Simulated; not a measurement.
**BeLi⁻, singlet in aug-cc-pVTZ: errors against full CI**

Geometry: a point of a stretch scan, not a stationary point.

```xyz
2

Li    0.0000    0.0000    0.0000
Be    0.0000    0.0000    4.1420
```

Basis aug-cc-pVTZ. Only valence electrons are correlated (noble-gas cores frozen), which leaves 4 electrons in 90 orbitals. R marks a restricted (for open shells ROHF) determinant, U an unrestricted one. Active spaces: valence = (4e, 8o) chosen from the atoms' valence shells. The metal's outer-core shells are frozen, which leaves out core–valence correlation.

Full CI is exact within this basis and frozen core; it isn't the basis-set limit. The frozen core follows each run's orbitals, which can shift R against U totals by a few meV.

Unrestricted rows (U) aren't spin-pure: their determinants' ⟨S²⟩ exceeds S(S+1) by up to 0.82, so they mix in states of higher spin.

The UHF ⟨S²⟩ is 0.822. The T1 diagnostic (RCCSD) is 0.0524. The largest doubles amplitude (RCCSD) is 0.099.

```
                 level  E − E(full CI) (kcal/mol)  share of correlation (%)  wall time
                   RHF                      49.63                      0.00          –
                   UHF                      44.26                     10.81      1.9 s
                  RMP2                      17.60                     64.54          –
                  UMP2                      20.89                     57.90          –
                 RCCSD                       1.90                     96.16          –
                 UCCSD                       2.85                     94.27          –
              RCCSD(T)                       0.53                     98.94      5.5 s
              UCCSD(T)                       1.09                     97.81       30 s
               BCCD(T)                       0.55                     98.90      1.4 s
                RCCSDT                       0.12                     99.75          –
                UCCSDT                       0.21                     99.57          –
             RCCSDT(Q)                       0.02                     99.97       14 s
             UCCSDT(Q)                      -0.01                    100.03    2.6 min
CASSCF (valence space)                       7.05                     85.79          –
NEVPT2 (valence space)                       3.27                     93.42      1.7 s
```

The correlation energy at full CI, counted from RHF, is -2.152 eV. That run took 90 s on 1 thread of Arm Neoverse V2, shared host over 4,053,393 determinants.

Times hold each run's SCF and search for its determinant on a shared host, so for small cases they say little of a method's own cost; they ran on 1 thread of Arm Neoverse V2.

The full-CI state has the irrep A1 of C2v, in the program's axes (one component, if the state is degenerate).

Natural occupations of full CI about the gap: 1.822 1.720 0.140 0.069 0.069 0.053 0.053 0.035 0.016 0.009; effectively unpaired electrons, Σ n²(2−n)², 0.47.
